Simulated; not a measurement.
Species: ethenyl(methoxymethyl)silane, C4H10OSi, net charge 0, singlet state. SMILES: COC[SiH2]C=C
Geometry from a B3LYP-D3(BJ)/def2-TZVP optimisation:
```
C
H 1 1.1003
H 1 1.1006 2 106.79
O 1 1.4207 2 110.65 3 -120.61
C 4 1.4116 1 113.11 2 58.90
H 5 1.0893 4 107.47 1 -179.97
H 5 1.0975 6 109.19 4 120.75
H 5 1.0975 6 109.20 7 118.50
Si 1 1.8929 2 110.17 3 120.18
H 9 1.4829 1 108.39 2 -176.20
H 9 1.4850 10 109.36 1 -118.14
C 9 1.8604 10 110.83 11 -120.28
C 12 1.3318 9 123.82 10 119.69
H 13 1.0852 12 121.83 9 -0.63
H 13 1.0853 14 115.87 12 179.92
H 12 1.0875 13 118.20 14 -179.90
```

Wanted: enthalpy of formation at 298 K, in kcal/mol. Conventions: open shells spin-unrestricted; no spin-orbit coupling; non-relativistic; no dispersion term unless named; six Cartesian d functions in 6-31G* and its kin unless marked 5d; valence correlation only. Basis-set limits of correlation are two-point, X^-3; Hartree-Fock from the larger set. First-principles rows: single points at B3LYP-D3(BJ) geometries, with unscaled harmonic terms from B3LYP/6-31G* at its own minima, enthalpies of formation by atomisation with measured atoms.

```json
[
 {"species": "C=C[SiH2]COC", "coefficient": "+1", "E at B3LYP/6-31G*, Eh": "-523.11617", "E at PBE/def2-TZVPD, Eh": "-522.75689", "H(298 K) - E, kcal/mol": "87.76"},
 {"species": "C atom", "coefficient": "-4", "E at B3LYP/6-31G*, Eh": "-37.84628", "E at PBE/def2-TZVPD, Eh": "-37.79605", "H(298 K) - E, kcal/mol": "-"},
 {"species": "H atom", "coefficient": "-10", "E at B3LYP/6-31G*, Eh": "-0.50027", "E at PBE/def2-TZVPD, Eh": "-0.49962", "H(298 K) - E, kcal/mol": "-"},
 {"species": "O atom", "coefficient": "-1", "E at B3LYP/6-31G*, Eh": "-75.06062", "E at PBE/def2-TZVPD, Eh": "-75.01069", "H(298 K) - E, kcal/mol": "-"},
 {"species": "Si atom", "coefficient": "-1", "E at B3LYP/6-31G*, Eh": "-289.37173", "E at PBE/def2-TZVPD, Eh": "-289.22297", "H(298 K) - E, kcal/mol": "-"}
]
```

The atoms take no thermal term, since their enthalpies of formation at 0 K are used: the result is the sum of coefficient times E, plus the molecule's thermal term, plus number times (enthalpy of formation minus H(298) - H(0)) over the atoms. Measured values of the atoms (G2/97 table in ASE), kcal/mol:

```tsv
atom	number	enthalpy of formation of the gas at 0 K	H(298) - H(0) of the element's standard state
C	4	169.98	0.25
H	10	51.63	1.01
O	1	58.99	1.04
Si	1	106.60	0.76
```

Coupled cluster is a level with limits of its own, used here on species with T1 under 0.025 (0.045 for open shells) and stable references: CCSD(T)/CBS(cc-pV(T+d)Z,cc-pV(Q+d)Z). Value to compare with, CCSD(T)/CBS(cc-pV(T+d)Z,cc-pV(Q+d)Z): -16.8 kcal/mol. 1 Eh = 627.5095 kcal/mol.

### Question
Work the quantity out at each level, and compare with CCSD(T)/CBS(cc-pV(T+d)Z,cc-pV(Q+d)Z).

### Answer

- B3LYP/6-31G*: the sum of coefficient times E is -2.29600 Eh, or -1440.76 kcal/mol; the thermal terms add 87.76; the atoms' measured terms add 1348.91. Result: -4.1 kcal/mol. Its difference against CCSD(T)/CBS(cc-pV(T+d)Z,cc-pV(Q+d)Z) is 12.7 kcal/mol.
- PBE/def2-TZVPD: the sum of coefficient times E is -2.34283 Eh, or -1470.15 kcal/mol; the thermal terms add 87.76; the atoms' measured terms add 1348.91. Result: -33.5 kcal/mol. Its difference against CCSD(T)/CBS(cc-pV(T+d)Z,cc-pV(Q+d)Z) is -16.7 kcal/mol.
